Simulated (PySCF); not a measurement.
Isomers of C5H9P.

All values: CAM-B3LYP/def2-SVPD (PySCF) at GFN2-xTB geometries, gas phase, one conformer each. Core orbitals are frozen in the response; Δα² is half the sum of the squared differences of the principal polarisabilities.

Question: Rank by mean static polarisability, lowest first.
A. `[CH3:1][CH2:2][C:3]1=[CH:4][P:5]1[CH3:6]` with C1–C2–C3–C4 -2°
B. `[CH2:1]=[P:2][CH:3]1[CH2:4][CH2:5][CH2:6]1` with C1–P2–C3–C4 -169°, P2–C3–C4–C5 108°, C3–C4–C5–C6 10°, C4–C5–C6–C3 -10°, P2–C3–C6–C5 -107°
C. `[CH2:1]=[CH:2][CH2:3][PH:4][CH:5]=[CH2:6]` with C1–C2–C3–P4 112°, C2–C3–P4–C5 -168°, C3–P4–C5–C6 118°

Answer: B (12.13 Å³), A (12.44 Å³), C (13.20 Å³).

Question: Rank by polarisability anisotropy Δα, lowest first.
A. `[CH2:1]=[P:2][CH:3]1[CH2:4][CH2:5][CH2:6]1` with C1–P2–C3–C4 -169°, P2–C3–C4–C5 108°, C3–C4–C5–C6 10°, C4–C5–C6–C3 -10°, P2–C3–C6–C5 -107°
B. `C#CP(=C)(C)C`
C. `[CH2:1]=[CH:2][CH2:3][PH:4][CH:5]=[CH2:6]` with C1–C2–C3–P4 112°, C2–C3–P4–C5 -168°, C3–P4–C5–C6 118°
D. `CC(C)(C)C#P`
E. `[CH3:1][C:2]1=[CH:3][CH2:4][PH:5][CH2:6]1` with C2–C3–C4–P5 -16°, C3–C4–P5–C6 20°, C4–P5–C6–C2 -20°, C1–C2–C6–P5 -166°
F. `[CH:1]#[C:2][CH2:3][PH:4][CH2:5][CH3:6]` with C2–C3–P4–C5 -61°, C3–P4–C5–C6 -49°

Answer: B (3.00 Å³), F (3.28 Å³), E (3.85 Å³), A (4.46 Å³), D (5.24 Å³), C (6.10 Å³).

All values together:

```
      SMILES  μ (D)  HOMO (eV)  LUMO (eV)  α (Å³)  Δα (Å³)
    C=CCPC=C   1.07      -7.93       0.84   13.20     6.10
   CCC1=CP1C   1.80      -7.64       1.18   12.44     4.24
     C#CCPCC   1.29      -8.20       1.15   12.36     3.28
C#CP(=C)(C)C   3.31      -6.61       0.91   13.02     3.00
   CC1=CCPC1   1.45      -8.02       1.19   12.03     3.85
   C=CPC1CC1   1.19      -7.97       0.94   12.57     6.06
 CC(C)(C)C#P   1.50      -8.62       0.27   12.60     5.24
   C=PC1CCC1   1.36      -8.47      -0.45   12.13     4.46
```

Conformers: `[CH2:1]=[CH:2][CH2:3][PH:4][CH:5]=[CH2:6]` with C1–C2–C3–P4 112°, C2–C3–P4–C5 -168°, C3–P4–C5–C6 118°; `[CH3:1][CH2:2][C:3]1=[CH:4][P:5]1[CH3:6]` with C1–C2–C3–C4 -2°; `[CH:1]#[C:2][CH2:3][PH:4][CH2:5][CH3:6]` with C2–C3–P4–C5 -61°, C3–P4–C5–C6 -49°; `[CH3:1][C:2]1=[CH:3][CH2:4][PH:5][CH2:6]1` with C2–C3–C4–P5 -16°, C3–C4–P5–C6 20°, C4–P5–C6–C2 -20°, C1–C2–C6–P5 -166°; `[CH2:1]=[CH:2][PH:3][CH:4]1[CH2:5][CH2:6]1` with C1–C2–P3–C4 121°, C2–P3–C4–C5 96°; `[CH2:1]=[P:2][CH:3]1[CH2:4][CH2:5][CH2:6]1` with C1–P2–C3–C4 -169°, P2–C3–C4–C5 108°, C3–C4–C5–C6 10°, C4–C5–C6–C3 -10°, P2–C3–C6–C5 -107°.

Cost: 8 timed runs behind this (TDDFT CAM-B3LYP/def2-SVPD; inputs of 15 atoms) took 23 to 98 s of wall time each (median 58 s), on one thread of various Arm Neoverse and Intel Xeon processors (where recorded). Some hosts were shared with other jobs, which can slow a run.
